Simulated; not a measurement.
Breaking the C1–S2 bond in CS (multiplicity 1 held). Energies count from the point at 1.532 Å.


R- and RO- levels are restricted; in cc, def2 and unpolarised 6-31G sets they are followed outwards from rest. Full CI gives the lowest state of the spin. Levels need not reach the same state.

Frozen-core correlation.

Run with an electronic-structure code (Gaussian basis) for Hartree–Fock, density functionals and correlated methods. Values without a source in brackets are computed.

### Question
Predict the energy at R = 6.128 Å from R-HF/6-31G.

### Answer
7.05 eV

### Question
What is the computed energy at R = 6.128 Å (R-MP2/6-31G)?

### Answer
9.27 eV

### Question
Give the energy at R = 6.128 Å at the level FCI/6-31G.

### Answer
5.22 eV

Doubts at one or more of the structures used: a restricted determinant that unrestricted orbitals would lower (R-HF/6-31G, R-MP2/6-31G).

The program is a first-principles code.
